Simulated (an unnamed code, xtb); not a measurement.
Ranking isomers of C5H3Cl

4 gas-phase structures of C5H3Cl, from a drawn sample of its isomers (lower ones may exist). Each was relaxed with GFN2-xTB:

A. `C#C[C@@H]1C=C1Cl`, a singlet
B. `C#CC#CCCl`, a singlet
C. `C#CC1=C(Cl)C1`, a singlet
D. `C#CC(Cl)C#C`, a singlet

Q: Make a reasoned guess at their ranking by r2SCAN-D4/def2-SVP//GFN2-xTB single-point energy.

A: Calculated order at r2SCAN-D4/def2-SVP//GFN2-xTB: B (0.0), C (14.5), D (17.4), A (20.8) kcal/mol.

Energies above the lowest of each column, in kcal/mol; the last columns are at r2SCAN-D4/def2-SVP geometries and were run for some of them only (a dash: not run or not comparable):

```csv
structure,GFN2-xTB,HF/STO-3G,r2SCAN-D4/def2-SVP//GFN2-xTB,r2SCAN-D4/def2-SVP,CCSD(T)/def2-SVP + ΔMP2/def2-TZVPP
B,0.0,0.0,0.0,0.0,0.0
C,12.9,26.6,14.5,14.7,19.6
D,8.1,13.4,17.4,17.0,10.5
A,18.1,32.2,20.8,–,–
```

Every level run on B puts it lowest or level with the lowest. CCSD(T)/def2-SVP + ΔMP2/def2-TZVPP orders those it was run on as B (0.0), D (10.5), C (19.6) kcal/mol. Frequencies (r2SCAN-D4/def2-SVP) were run for B, C, D alone. ΔMP2 is the change of the MP2 energy from the smaller to the larger basis.

Over these structures GFN2-xTB departs from r2SCAN-D4/def2-SVP//GFN2-xTB by 2.9 kcal/mol on average once a common shift is removed. The r2SCAN-D4/def2-SVP//GFN2-xTB energy: about 1.5 s on a shared host (unnamed code, xtb 6.7.1).

Hardware for the timed runs behind this: 2 threads of Intel Xeon at 2.7 GHz. The machines were shared, and the unnamed code was a development build.
